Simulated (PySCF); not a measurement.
**`[H]/P=C(/C)CC`, C$_{4}$H$_{9}$P**

Cartesian coordinates in Å; atom numbers follow the order of the lines, from 1:
```xyz
14

C    -1.295   -1.126   -0.302
C    -0.777    0.135    0.373
C     0.543    0.672   -0.100
C     0.973    1.916    0.622
P     1.568    0.077   -1.292
H    -2.261   -1.396    0.120
H    -0.612   -1.959   -0.147
H    -1.425   -0.968   -1.371
H    -1.519    0.933    0.251
H    -0.692   -0.047    1.450
H     1.105    1.713    1.686
H     0.216    2.696    0.529
H     1.913    2.295    0.223
H     0.816   -1.036   -1.672
```

Theory: GIAO B3LYP/pcSseg-1 magnetisability, rotational g tensor and spin-rotation constants, non-relativistic, gas phase in PySCF. Geometry: GFN2-xTB, dihedral held. The dihedral C1–C2–C3–C4 is held at 180°.

Question: Give the nuclear spin-rotation constants along the inertial axes (H = +C I·J) beside the isotropic shieldings.

Answer: Rotational constants 4.7876, 3.2239, 1.9981 GHz. A star marks the isotopologue with that one atom substituted, in its own axes.
```csv
atom,isotope,Caa (kHz),Cbb (kHz),Ccc (kHz),mean (kHz),σ (ppm)
P5,31P,11.730,7.960,2.260,7.317,144.2
H6,1H,0.097,-0.331,-0.223,-0.152,30.4
H7,1H,-0.488,-0.218,-0.051,-0.252,30.4
H8,1H,-0.484,-0.210,-0.057,-0.250,30.4
H9,1H,-0.448,-0.214,-0.037,-0.233,29.3
H10,1H,-0.448,-0.213,-0.037,-0.233,29.3
H11,1H,-0.516,-0.192,-0.029,-0.246,29.5
H12,1H,-0.506,-0.168,-0.050,-0.241,29.5
H13,1H,0.216,-0.317,-0.227,-0.110,28.8
H14,1H,0.037,-0.053,-0.219,-0.078,26.0
C1,13C*,0.724,0.456,0.294,0.491,164.8
C2,13C*,0.815,0.677,0.355,0.616,139.3
C3,13C*,3.543,1.828,0.276,1.883,-53.5
C4,13C*,0.824,0.529,0.360,0.571,147.8
```
For the geometry as given, no vibrational averaging.

Cost: the PySCF run behind this (14 atoms in its input) needed 14 s of wall time on one thread of Arm Neoverse V2, with a peak memory of 0.7 GiB. The host was shared with other jobs, which can slow a run.
